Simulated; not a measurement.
Results of BLYP (plane waves, PAW) for antifluorite Na2Se.

Numerical settings: plane-wave cutoff 520 eV, 8×8×8 k mesh, Fermi–Dirac smearing 0.01 eV, scalar-relativistic PAW data made under PBE.

The cell is scaled about its equilibrium volume:

```tsv
V (Å³/atom)	P (GPa)	direct gap at Γ (eV)
25.894	1.57	2.201
26.445	0.99	2.140
26.996	0.47	2.082
27.547	0.00	2.027
28.098	-0.42	1.974
28.649	-0.80	1.924
29.200	-1.15	1.875
```

A straight line through the gaps at Γ against ln V gives a volume deformation potential dE_g(Γ)/d ln V of -2.7 eV: the gap at Γ widens under compression.

Spin–orbit coupling is not included.

The program is an electronic-structure code.
